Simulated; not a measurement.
Job for the program: R-B2PLYP/def2-TZVPPD on CH4S (SMILES CS). Files ending in .json are basis or fitting sets from the Basis Set Exchange.

Input:
```yaml
crystal:
  periodic: [false, false, false]
  atoms:
    - {symbol: C, position_ang: [1.16878456, 0.09359459, 4.28288106]}
    - {symbol: S, position_ang: [-0.63864542, -0.08870962, 4.12906316]}
    - {symbol: H, position_ang: [1.55685850, 0.81177001, 3.56262620]}
    - {symbol: H, position_ang: [1.36574608, 0.46475906, 5.28718116]}
    - {symbol: H, position_ang: [1.67155222, -0.86390123, 4.15979472]}
    - {symbol: H, position_ang: [-0.63209750, -0.58340233, 2.86780896]}
basis:
  gaussian:
    orbitals: def2-TZVPPD.json
hamiltonian:
  xc: {name: B2PLYP}
magnetization: {spin_polarized: false}
correlation: {electrons: outside_noble_gas}
scf: {lower_state_search: off}
```

Program output:

```
WARN dft: RAYON_NUM_THREADS=1 ignored (pool sized by the plan → 1); use --threads N
Functional definition: B2PLYP
these checks for a lower state are left out or cut short: stability, starts, cluster_reference, orbital_swaps, neighbouring_geometries, increment
integrals: 0.16 GiB planned
876 factors; integrals over basis functions are off by at most 1.1e-3 eV
mean field: 0.54 GiB planned
mean field evaluation 1: about -11928.5318 eV, gradient 3.0e1 eV
mean field evaluation 2: about -11928.5303 eV, gradient 3.0e1 eV
mean field evaluation 4: about -11930.5658 eV, gradient 2.6e0 eV
mean field evaluation 8: about -11930.5810 eV, gradient 3.7e-2 eV
mean field -11930.58096539 eV, -438.4407636399 hartree, gradient 9.4e-6 eV, S^2 0.000000; 0 other end points of the search recorded, 0 dependent functions left out
6 core orbitals not correlated
reference -11930.58111375 eV, -438.4407690918 hartree; 7, 7 occupied and 143, 143 virtual orbitals, 876 factors
second order -12.11341088 eV of doubles, -0.00000000 eV of singles
Total energy: -11933.85173468 eV, -438.5609621943 hartree
Checks for a lower state left out: stability, starts, cluster_reference, orbital_swaps, neighbouring_geometries, increment
```

The run converged.

Cost: roughly 2.7 core-seconds.
